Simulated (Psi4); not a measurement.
**[CHO3]− (bicarbonate): M06-2X/aug-cc-pVDZ**

What is the vertical singlet–triplet gap of [CHO3]− (bicarbonate) at M06-2X/aug-cc-pVDZ? 

Program for the calculation: Psi4 1.11.

1 further run of the same task is left out (set aside as unsound or not needed).

**1. Starting point**

[CHO3]−: 5 atoms, total charge -1, spin state singlet. As SMILES, `O=C([O-])O`. The coordinates come from a PBE0-D4/def2-TZVPD relaxation. This is one conformer, not always the lowest.

Bond lengths: O1–C2 1.247 Å, C2–O3 1.231 Å, C2–O4 1.429 Å, O4–H5 0.962 Å. Angles: O1–C2–O3 132.2°, O1–C2–O4 113.6°, O3–C2–O4 114.3°, C2–O4–H5 101.8°.

**2. The energy at M06-2X/aug-cc-pVDZ**

The input, cho3.dat:

```
memory 1.6 GB

molecule mol {
  -1 1
  O      0.160900    -1.120800    -0.668400
  C      0.199300    -0.303100     0.271800
  O      0.625100    -0.387700     1.423300
  O     -0.358100     0.971500    -0.056000
  H     -0.627200     0.840200    -0.970600
  units angstrom
  symmetry c1
  no_reorient
  no_com
}

set basis aug-cc-pVDZ
set reference rks
set puream true
set e_convergence 1e-09
set d_convergence 1e-08
set scf_type pk
set dft_radial_points 99
set dft_spherical_points 590

e_tot, wfn = energy("m06-2x", return_wfn=True)
print_variables()
```

Command:

```
psi4 -i cho3.dat -o cho3.out -n 1
```

cho3.out:

```text
Psi4 1.11 release

   => Loading Basis Set <=

    Name: AUG-CC-PVDZ
    Role: ORBITAL
    Keyword: BASIS

         ---------------------------------------------------------
                                   SCF
                              RKS Reference
                        1 Threads,   1525 MiB Core
         ---------------------------------------------------------

  ==> Geometry <==

    Molecular point group: c1
    Full point group: C1

    Geometry (in Angstrom), charge = -1, multiplicity = 1:

       Center              X                  Y                   Z               Mass
    ------------   -----------------  -----------------  -----------------  -----------------
         O            0.160900000000    -1.120800000000    -0.668400000000    15.994914619570
         C            0.199300000000    -0.303100000000     0.271800000000    12.000000000000
         O            0.625100000000    -0.387700000000     1.423300000000    15.994914619570
         O           -0.358100000000     0.971500000000    -0.056000000000    15.994914619570
         H           -0.627200000000     0.840200000000    -0.970600000000     1.007825032230

  Running in c1 symmetry.

  Rotational constants: A =      0.41352  B =      0.33944  C =      0.18642 [cm^-1]
  Rotational constants: A =  12397.08046  B =  10176.05600  C =   5588.65115 [MHz]
  Nuclear repulsion =  113.495534010708070

  Charge       = -1
  Multiplicity = 1
  Electrons    = 32
  Nalpha       = 16
  Nbeta        = 16

  ==> Algorithm <==

  SCF Algorithm Type is PK.
  DIIS enabled.
  MOM disabled.
  Fractional occupation disabled.
  Guess Type is SAD.
  Energy threshold   = 1.00e-09
  Density threshold  = 1.00e-08
  Integral threshold = 1.00e-12

  ==> Primary Basis <==

  Basis Set: AUG-CC-PVDZ
    Blend: AUG-CC-PVDZ
    Number of shells: 41
    Number of basis functions: 101
    Number of Cartesian functions: 109
    Spherical Harmonics?: true
    Max angular momentum: 2

  ==> DFT Potential <==

   => LibXC <=

    Version 7.1.2

   => Composite Functional: M06-2X <=

    Deriv               =              1
    GGA                 =           TRUE
    Meta                =           TRUE

    Exchange Hybrid     =           TRUE
    MP2 Hybrid          =          FALSE

   => Exchange Functionals <=

    1.0000   XC_HYB_MGGA_X_M06_2X

   => Exact (HF) Exchange <=

    0.5400               HF

   => Correlation Functionals <=

    1.0000   XC_MGGA_C_M06_2X

   => LibXC Density Thresholds  <==

    XC_MGGA_C_M06_2X:  1.00E-12
    XC_HYB_MGGA_X_M06_2X:  1.00E-15

   => Molecular Quadrature <=

    Radial Scheme          =       TREUTLER
    Pruning Scheme         =           NONE
    Nuclear Scheme         =       TREUTLER

    Blocking Scheme        =         OCTREE
    BS radius alpha        =              1
    Pruning alpha          =              1
    Radial Points          =             99
    Spherical Points       =            590
    Total Points           =         283729
    Total Blocks           =           2107
    Max Points             =            256
    Max Functions          =            101
    Weights Tolerance      =       1.00E-15

  ==> Integral Setup <==

  Using in-core PK algorithm.
   Calculation information:
      Number of atoms:                   5
      Number of AO shells:              41
      Number of primitives:            107
      Number of atomic orbitals:       109
      Number of basis functions:       101

      Integral cutoff                 1.00e-12
      Number of threads:                 1

  Performing in-core PK
  Using 26537952 doubles for integral storage.
  We computed 370977 shell quartets total.
  Whereas there are 371091 unique shell quartets.

  ==> DiskJK: Disk-Based J/K Matrices <==

    J tasked:                  Yes
    K tasked:                  Yes
    wK tasked:                  No
    Memory [MiB]:              793
    Schwarz Cutoff:          1E-12

  Cached 16.7% of DFT collocation blocks in 0.322 [GiB].

  Minimum eigenvalue in the overlap matrix is 8.0649867105E-04.
  Reciprocal condition number of the overlap matrix is 1.0444872098E-04.
    Using symmetric orthogonalization.

  ==> Pre-Iterations <==

  SCF Guess: Superposition of Atomic Densities via on-the-fly atomic UHF (no occupation information).

   -------------------------
    Irrep   Nso     Nmo
   -------------------------
     A        101     101
   -------------------------
    Total     101     101
   -------------------------

  ==> Iterations <==

                        Total Energy        Delta E     RMS |[F,P]|

   @RKS iter SAD:  -263.57370673165929   -2.63574e+02   0.00000e+00
   @RKS iter   1:  -264.13577267134787   -5.62066e-01   8.25465e-03 ADIIS/DIIS
   @RKS iter   2:  -264.02845923866244    1.07313e-01   9.95924e-03 ADIIS/DIIS
   @RKS iter   3:  -264.41024999281586   -3.81791e-01   5.78463e-04 ADIIS/DIIS
   @RKS iter   4:  -264.41102310244526   -7.73110e-04   4.26299e-04 ADIIS/DIIS
   @RKS iter   5:  -264.41170691638285   -6.83814e-04   6.24392e-05 DIIS
   @RKS iter   6:  -264.41172433035922   -1.74140e-05   1.99935e-05 DIIS
   @RKS iter   7:  -264.41172679344356   -2.46308e-06   7.39568e-06 DIIS
   @RKS iter   8:  -264.41172703260082   -2.39157e-07   4.44648e-06 DIIS
   @RKS iter   9:  -264.41172713949163   -1.06891e-07   3.89339e-07 DIIS
   @RKS iter  10:  -264.41172714116595   -1.67432e-09   6.89828e-08 DIIS
   @RKS iter  11:  -264.41172714122831   -6.23572e-11   1.62493e-08 DIIS
   @RKS iter  12:  -264.41172714123121   -2.89901e-12   3.93269e-09 DIIS
  Energy and wave function converged.

  ==> Post-Iterations <==

   Electrons on quadrature grid:
      Ntotal   =   31.9999999496 ; deviation = -5.043e-08

    Orbital Energies [Eh]
    ---------------------

    Doubly Occupied:

       1A    -19.458084     2A    -19.388961     3A    -19.386143
       4A    -10.477861     5A     -1.008822     6A     -0.902926
       7A     -0.873899     8A     -0.451591     9A     -0.351060
      10A     -0.324731    11A     -0.315572    12A     -0.269940
      13A     -0.183044    14A     -0.147301    15A     -0.125850
      16A     -0.114729

    Virtual:

      17A      0.122929    18A      0.189772    19A      0.191495
      20A      0.192194    21A      0.226145    22A      0.287181
      23A      0.299584    24A      0.324283    25A      0.330121
      26A      0.330155    27A      0.342554    28A      0.372527
      29A      0.386352    30A      0.399117    31A      0.419785
      32A      0.429800    33A      0.443894    34A      0.485175
      35A      0.500044    36A      0.517419    37A      0.533721
      38A      0.647904    39A      0.670989    40A      0.685707
      41A      0.701153    42A      0.754690    43A      0.774986
      44A      0.810093    45A      0.833409    46A      0.851055
      47A      0.914898    48A      0.966605    49A      0.978230
      50A      1.018811    51A      1.105473    52A      1.156815
      53A      1.174962    54A      1.189856    55A      1.222448
      56A      1.257211    57A      1.258366    58A      1.284972
      59A      1.304056    60A      1.363797    61A      1.369115
      62A      1.370942    63A      1.449468    64A      1.487445
      65A      1.515386    66A      1.561348    67A      1.630168
      68A      1.710698    69A      1.762113    70A      1.806344
      71A      1.889028    72A      1.946297    73A      1.987209
      74A      2.016514    75A      2.050028    76A      2.087881
      77A      2.212730    78A      2.242708    79A      2.353617
      80A      2.475698    81A      2.558083    82A      2.620423
      83A      2.771884    84A      2.949557    85A      3.013167
      86A      3.170828    87A      3.572166    88A      3.585981
      89A      3.589071    90A      3.617757    91A      3.624950
      92A      3.631081    93A      3.672467    94A      3.678601
      95A      3.709342    96A      3.712819    97A      3.794668
      98A      3.852278    99A      3.996875   100A      4.021327
     101A      4.153573

    Final Occupation by Irrep:
              A
    DOCC [    16 ]
    NA   [    16 ]
    NB   [    16 ]

  @RKS Final Energy:  -264.41172714123121

   => Energetics <=

    Nuclear Repulsion Energy =            113.4955340107080701
    One-Electron Energy =                -595.5714435131001210
    Two-Electron Energy =                 232.9478352090580415
    DFT Exchange-Correlation Energy =     -15.2836528478971907
    Empirical Dispersion Energy =           0.0000000000000000
    VV10 Nonlocal Energy =                  0.0000000000000000
    Total Energy =                       -264.4117271412312107

Computation Completed

Properties will be evaluated at   0.000000,   0.000000,   0.000000 [a0]

Properties computed using the SCF density matrix

 Multipole Moments:

 ------------------------------------------------------------------------------------
     Multipole            Electronic (a.u.)      Nuclear  (a.u.)        Total (a.u.)
 ------------------------------------------------------------------------------------

 L = 1.  Multiply by 2.5417464519 to convert [e a0] to [Debye]
 Dipole X            :         -8.2607204            7.5434087           -0.7173117
 Dipole Y            :         10.9583658           -9.9671715            0.9911943
 Dipole Z            :        -12.8928433           11.8134339           -1.0794094
 Magnitude           :                                                    1.6316026

 ------------------------------------------------------------------------------------

	total time  =         23 seconds =       0.38 minutes

  Variable Map:
  ----------------------------------------------------------------------------
  "CURRENT ENERGY"              =>    -264.411727141231
  "CURRENT REFERENCE ENERGY"    =>    -264.411727141231
  "DD SOLVATION ENERGY"         =>       0.000000000000
  "DFT FUNCTIONAL TOTAL ENERGY" =>    -264.411727141231
  "DFT TOTAL ENERGY"            =>    -264.411727141231
  "DFT VV10 ENERGY"             =>       0.000000000000
  "DFT XC ENERGY"               =>     -15.283652847897
  "GRID ELECTRONS ALPHA"        =>      15.999999974784
  "GRID ELECTRONS BETA"         =>      15.999999974784
  "GRID ELECTRONS TOTAL"        =>      31.999999949567
  "NUCLEAR REPULSION ENERGY"    =>     113.495534010708
  "ONE-ELECTRON ENERGY"         =>    -595.571443513100
  "PCM POLARIZATION ENERGY"     =>       0.000000000000
  "PE ENERGY"                   =>       0.000000000000
  "SCF ITERATION ENERGY"        =>    -264.411727141231
  "SCF ITERATIONS"              =>      12.000000000000
  "SCF TOTAL ENERGY"            =>    -264.411727141231
  "TWO-ELECTRON ENERGY"         =>     232.947835209058
  "XC GRID RADIAL POINTS"       =>      99.000000000000
  "XC GRID SPHERICAL POINTS"    =>     590.000000000000
  "XC GRID TOTAL POINTS"        =>  283729.000000000000

  Array Variable Map:
  ----------------------------------------------------------------------------
  "CURRENT DIPOLE"              =>      -0.717311697016 ... -1.079409447690 1 by 3
  "SCF DIPOLE"                  =>      -0.717311697016 ... -1.079409447690 1 by 3
  "SCF TOTAL ENERGIES"          =>    -263.573706731659 ... -264.411727141231 1 by 13

    Psi4 run time: 0:00:22.83
```

Wall time 24 s (1 thread of Intel Xeon 6975P-C (Granite Rapids), shared host); peak memory 0.76 GiB.

[end of part 1 of 2]
